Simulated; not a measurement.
Program: an electronic-structure code.

The input (input.yaml):

```yaml
crystal:
  periodic: [false, false, false]
  atoms:
    - { symbol: O, position_ang: [-0.137967, -1.066755, 1.294308] }
    - { symbol: Al, position_ang: [0.048535, 0.030807, -0.032656] }
    - { symbol: F, position_ang: [-1.123119, -0.014957, -1.18401] }
    - { symbol: H, position_ang: [1.268051, 0.990705, -0.097941] }
magnetization:
  spin_polarized: true
  initial_magnetization: 1
basis:
  gaussian: { orbitals: def2-SVP }
hamiltonian:
  xc: hf
neb:
  order_check: false
  images: 6
  f_tol: 0.05
  max_iterations: 8
  climbing: false
  final_atoms:
    - { symbol: O, position_ang: [0.5539188, -0.11671969, 0.69612684] }
    - { symbol: Al, position_ang: [-0.21837377, 0.33171022, -0.72773042] }
    - { symbol: F, position_ang: [-1.625053, -0.44996448, -1.10132214] }
    - { symbol: H, position_ang: [1.34500797, 0.17477395, 1.11262672] }
  initial_path:
    images:
      - { positions_ang: [[-0.137967, -1.066755, 1.294308], [0.048535, 0.030807, -0.032656], [-1.123119, -0.014957, -1.18401], [1.268051, 0.990705, -0.097941]] }
      - { positions_ang: [[0.01663003, -0.93771964, 1.27110273], [0.0546379, 0.11503611, -0.12742686], [-1.19813949, -0.02986797, -1.24628571], [1.18237156, 0.79235151, 0.08231084]] }
      - { positions_ang: [[0.17122706, -0.80868428, 1.24789746], [0.06074081, 0.19926522, -0.22219772], [-1.27315999, -0.04477895, -1.30856142], [1.09669212, 0.59399801, 0.26256268]] }
      - { positions_ang: [[0.32582409, -0.67964892, 1.22469218], [0.06684371, 0.28349433, -0.31696858], [-1.34818048, -0.05968992, -1.37083713], [1.01101268, 0.39564452, 0.44281453]] }
      - { positions_ang: [[0.42466491, -0.54392959, 1.13923773], [0.02871389, 0.3264805, -0.41626493], [-1.41988534, -0.12183385, -1.35902458], [1.02200653, 0.27908294, 0.61575277]] }
      - { positions_ang: [[0.46774954, -0.40152629, 0.9915341], [-0.05364867, 0.32822374, -0.52008676], [-1.48827456, -0.23121072, -1.27312376], [1.12967368, 0.24431328, 0.78137742]] }
      - { positions_ang: [[0.51083417, -0.25912299, 0.84383047], [-0.13601122, 0.32996698, -0.62390859], [-1.55666378, -0.3405876, -1.18722295], [1.23734083, 0.20954361, 0.94700207]] }
      - { positions_ang: [[0.5539188, -0.11671969, 0.69612684], [-0.21837377, 0.33171022, -0.72773042], [-1.625053, -0.44996448, -1.10132214], [1.34500797, 0.17477395, 1.11262672]] }
  spring: -5.0
```

Launched with:

```bash
$ dft run input.yaml --threads 1 --pin off --max-ram 2048MiB --backend cpu --events-out ev --progress --plain --runs-dir out
```

Q: What does the program answer?

A: The program refused the input.

```
Error: invalid value for `neb.spring`: must be finite and > 0; got -5 eV/Å²
```

Run time: the run behind this (4 atoms in its input) lasted 0.05 s of wall time on one thread of Intel Xeon at 2.5 GHz (Skylake/Cascade Lake). The host was shared, so the time is rough. The program was a development build.
